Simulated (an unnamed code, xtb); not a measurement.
System: NO2, charge 0, multiplicity 2. SMILES: N(=O)[O]

Atoms: N1, O2, O3. Bonds: N1-O2, N1-O3.

Optimised bond lengths (Å) and angles (degrees) at several levels: GFN2-xTB with xtb; PBE/def2-TZVP with the unnamed code; B3LYP-D3(BJ)/def2-TZVP with the unnamed code.

```tsv
coordinate	GFN2-xTB	PBE/def2-TZVP	B3LYP-D3(BJ)/def2-TZVP
N1-O2	1.181	[?]	1.191
O2-N1-O3	137.9	[?]	134.4
```

**Question.** Some entries are withheld; supply them.

**Answer.** 
- N1-O2, PBE/def2-TZVP: 1.204
- O2-N1-O3, PBE/def2-TZVP: 134.0
